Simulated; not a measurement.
SiC (P6₃mc, No. 186, 12 atoms in the cell): high-frequency dielectric constant by level of theory

No measured value is used here.

```
level (code)           value  cell (Å³/atom)
---------------  -----------  --------------
LDA     7.04 ± 0.03           10.14
PBE     7.11 ± 0.04           10.50
PBEsol  7.18 ± 0.04           10.33
r²SCAN          ___           10.33
```

Task: Fill in the missing entries.

Result: 
- r²SCAN, value: 6.61

For crystals that are not cubic the mean over three axes is given.  A ± on a computed value is a rough bar: the spread of its extrapolation, a floor set from checks against published values, or a statistical error. LDA, PBE, PBEsol, r²SCAN: the relaxation kept the start's symmetry, and phonons at Γ show no imaginary mode at any of these levels. Each level is taken at its own relaxed cell. Cutoffs and k meshes differ between the levels. The program's density-functional and Hartree–Fock values are scalar-relativistic unless marked +SOC, with PAW data made under PBE.
